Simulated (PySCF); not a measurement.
LiH, SMILES [LiH]. Atoms are numbered in the order given.

```xyz
2

Li     0.0000     0.0000    -0.3991
H      0.0000     0.0000     1.1972
```
Charge 0, spin multiplicity 1.

Geometry optimised at PBE0-D3(BJ)/def2-TZVPD.

Calculation: PySCF with PBE/def2-TZVPD.

Mulliken values depend strongly on the basis, most of all with diffuse functions as here. ESP charges are fitted to the potential on shells at 1.4 to 2.0 van der Waals radii. Atomic charges (e):

| atom | meta-Löwdin | IAO | ESP fit | Mulliken |
|---|---|---|---|---|
| Li1 | 0.47 | 0.53 | 0.63 | 0.51 |
| H2 | -0.47 | -0.53 | -0.63 | -0.51 |
